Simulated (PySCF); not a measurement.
## Gas-phase XPS of `COCC[S-]`, computed

C3H7OS (charge -1).
Structure used (PBE0-D3(BJ)/def2-SVP), in Å, numbered top down from 1:
```xyz
12
C3H7OS angstrom
C     -1.5758    0.1085   -0.5796
O     -0.9876    0.0419    0.6899
C      0.3059   -0.5188    0.7104
C      1.4328    0.3839    0.2119
S      1.5952    0.5501   -1.5892
H     -2.5156    0.6802   -0.4763
H     -0.8922    0.5784   -1.3141
H     -1.8325   -0.9057   -0.9616
H      0.4773   -0.7760    1.7765
H      0.3331   -1.4606    0.1208
H      2.3645   -0.0337    0.6564
H      1.2874    1.3623    0.7192
```

Method: delta-SCF UKS SCAN, pcX-2 on the ionised atom, pcseg-1 elsewhere, spin-free X2C in PySCF. Each binding energy is the total energy of the core-ionised species, with the hole localised on one atom, minus that of the ground state; both are solved self-consistently, so orbital relaxation is included.

Q: What binding energy does each computed site have?

A: 
```json
{"atom(s)": "C1", "environment": "methoxy carbon", "level": "C 1s", "binding energy (eV)": "287.48", "above the level's lowest (eV)": "+1.76", "count": "1"}
{"atom(s)": "O2", "environment": "ether oxygen", "level": "O 1s", "binding energy (eV)": "533.96", "above the level's lowest (eV)": "0.00", "count": "1"}
{"atom(s)": "C3", "environment": "sp3 carbon bound to oxygen", "level": "C 1s", "binding energy (eV)": "287.35", "above the level's lowest (eV)": "+1.63", "count": "1"}
{"atom(s)": "C4", "environment": "sp3 carbon bound to sulfur", "level": "C 1s", "binding energy (eV)": "285.72", "above the level's lowest (eV)": "0.00", "count": "1"}
{"atom(s)": "S5", "environment": "thiolate sulfur", "level": "S 1s", "binding energy (eV)": "2468.80", "above the level's lowest (eV)": "0.00", "count": "1"}
```

The listed C 1s values span 1.76 eV, from C4 (bonded to S, C and 2 H) to C1 (bonded to O and 3 H). The widest gap between neighbouring values is 1.63 eV, between 285.72 and 287.35 eV. Summing the Pauling electronegativity differences to the bonded atoms, each weighted by its formal bond order, gives -0.67 for the lowest site and -0.16 for the highest; the largest sum, +0.19, belongs to C3, 0.13 eV below the top.

Q: Which photon energy gives electrons from S 1s of S5 a kinetic energy of 100 eV, and what is their de Broglie wavelength?

A: hν = 2468.80 + 100 = 2568.80 eV, recoil neglected; λ = 12.264 Å/√(E/eV) = 1.23 Å.

Not every level is listed. The species carries charge -1, so core ionisation leaves a neutral species. The basis sets have no added diffuse functions. Geometry: PBE0-D3(BJ)/def2-SVP, one conformer, isolated ion.

Time: 42 s of wall time. Hardware: Arm Neoverse V1, one thread (shared host).
